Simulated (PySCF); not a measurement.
N-ethylacetamide, C4H9NO.
Structure used (PBE0-D3(BJ)/def2-SVP), in Å, numbered top down from 1:
```
atom  x, y, z in Å
C1    -2.129   -0.222    0.197
C2    -1.131   -0.106   -0.943
N3     0.222   -0.414   -0.549
C4     1.203    0.531   -0.489
C5     2.542    0.018    0.000
O6     1.021    1.690   -0.805
H7    -2.153   -1.242    0.614
H8    -1.873    0.472    1.011
H9    -3.146    0.017   -0.150
H10   -1.101    0.924   -1.325
H11   -1.431   -0.757   -1.783
H12    0.431   -1.351   -0.229
H13    2.464   -0.357    1.032
H14    2.902   -0.807   -0.633
H15    3.264    0.842   -0.030
```

Computed, not measured: core-valence-separated Tamm–Dancoff BHandHLYP/aug-pcX-1 (pcseg-1 on H) in PySCF, non-relativistic, gas phase, PBE0-D3(BJ)/def2-SVP geometry. BHandHLYP without relativity tends to put these K edges a few eV too low, so spacings mean more than positions.

Q: What does the N 1s absorption edge look like?

A: 
```
E (eV)       f  core hole on  main final orbital
400.09  0.0213            N3         LUMO (55 %)
400.20  0.0239            N3       LUMO+7 (48 %)
402.04  0.0019            N3       LUMO+2 (42 %)
402.08  0.0035            N3       LUMO+1 (57 %)
402.18  0.0042            N3              spread
402.87  0.0050            N3       LUMO+4 (54 %)
403.08  0.0041            N3       LUMO+5 (54 %)
```

The first line with a tenth or more of the strongest one's intensity is at 400.09 eV (f = 0.021), with the hole on N3 (amide nitrogen). The strongest listed is at 400.20 eV (f = 0.024; N3).

Q: What does the O 1s absorption edge look like?

A: 
| E (eV) | f | core hole on | main final orbital | polarisation |
| --- | --- | --- | --- | --- |
| 529.54 | 0.0430 | O6 | LUMO+7 (51 %) | normal to the local trigonal plane |
| 532.73 | 0.0002 | O6 | LUMO (70 %) | – |
| 533.41 | 0.0017 | O6 | spread | in the local trigonal plane |
| 533.50 | 0.0027 | O6 | LUMO+1 (47 %) | in the local trigonal plane |
| 533.63 | 0.0009 | O6 | LUMO+2 (69 %) | – |
| 534.17 | 0.0002 | O6 | LUMO+3 (49 %) | – |
| 534.36 | 0.0010 | O6 | LUMO+4 (36 %) | – |

The first line with a tenth or more of the strongest one's intensity is at 529.54 eV (f = 0.043), with the hole on O6 (amide oxygen), polarised normal to the local trigonal plane: a 1s→π* resonance. It is also the strongest listed.

Q: List the carbon K-edge absorption lines.

A: 
```json
{"E (eV)": "284.91", "f": "0.0847", "core hole on": "C4", "main final orbital": "LUMO+7 (40 %)", "polarisation": "normal to the local trigonal plane"}
{"E (eV)": "285.30", "f": "0.0097", "core hole on": "C1", "main final orbital": "LUMO+1 (57 %)", "polarisation": "–"}
{"E (eV)": "285.44", "f": "0.0098", "core hole on": "C5", "main final orbital": "LUMO (74 %)", "polarisation": "–"}
{"E (eV)": "285.68", "f": "0.0143", "core hole on": "C5", "main final orbital": "LUMO+4 (35 %)", "polarisation": "–"}
{"E (eV)": "286.00", "f": "0.0269", "core hole on": "C1", "main final orbital": "LUMO+3 (43 %)", "polarisation": "–"}
{"E (eV)": "286.22", "f": "0.0235", "core hole on": "C1", "main final orbital": "LUMO+2 (37 %)", "polarisation": "–"}
{"E (eV)": "286.37", "f": "0.0201", "core hole on": "C2", "main final orbital": "LUMO (33 %)", "polarisation": "–"}
{"E (eV)": "286.55", "f": "0.0263", "core hole on": "C5", "main final orbital": "LUMO+6 (30 %)", "polarisation": "–"}
{"E (eV)": "286.60", "f": "0.0066", "core hole on": "C1", "main final orbital": "spread", "polarisation": "–"}
{"E (eV)": "286.92", "f": "0.0178", "core hole on": "C5", "main final orbital": "LUMO+7 (43 %)", "polarisation": "–"}
{"E (eV)": "287.05", "f": "0.0079", "core hole on": "C5", "main final orbital": "spread", "polarisation": "–"}
{"E (eV)": "287.07", "f": "0.0072", "core hole on": "C1", "main final orbital": "LUMO (31 %)", "polarisation": "–"}
{"E (eV)": "287.24", "f": "0.0098", "core hole on": "C2", "main final orbital": "LUMO+3 (44 %)", "polarisation": "–"}
{"E (eV)": "287.47", "f": "0.0011", "core hole on": "C5", "main final orbital": "spread", "polarisation": "–"}
{"E (eV)": "287.48", "f": "0.0075", "core hole on": "C2", "main final orbital": "LUMO+2 (40 %)", "polarisation": "–"}
{"E (eV)": "287.50", "f": "0.0022", "core hole on": "C1", "main final orbital": "LUMO+4 (53 %)", "polarisation": "–"}
{"E (eV)": "287.62", "f": "0.0185", "core hole on": "C2", "main final orbital": "spread", "polarisation": "–"}
{"E (eV)": "287.63", "f": "0.0036", "core hole on": "C5", "main final orbital": "LUMO+1 (47 %)", "polarisation": "–"}
{"E (eV)": "287.65", "f": "0.0103", "core hole on": "C1", "main final orbital": "spread", "polarisation": "–"}
```

The first line with a tenth or more of the strongest one's intensity is at 284.91 eV (f = 0.085), with the hole on C4 (amide carbonyl carbon), polarised normal to the local trigonal plane: a 1s→π* resonance. It is also the strongest listed.

Roots within 0.03 eV whose holes lie on the same, on equivalent or on shared atoms are summed into one line, and the highest roots are left out, as the search may have cut off their partners. Final orbitals are the ground state's empty Kohn–Sham orbitals. A dash: too weak, shared between unlike atoms, or no plane or axis to refer to.

Q: What length of transition dipole belongs to the line at 400.20 eV?

A: From f = (2/3) ΔE |μ|² in atomic units, with ΔE = 14.707 Eh and f = 0.0239: |μ| = 0.049 au = 0.13 D.

The list ends where the root search ended, not at a threshold.

One conformer stands for the species.

Cost: the PySCF run behind this (15 atoms in its input) took 20 s (wall time) on one thread (processor not recorded).
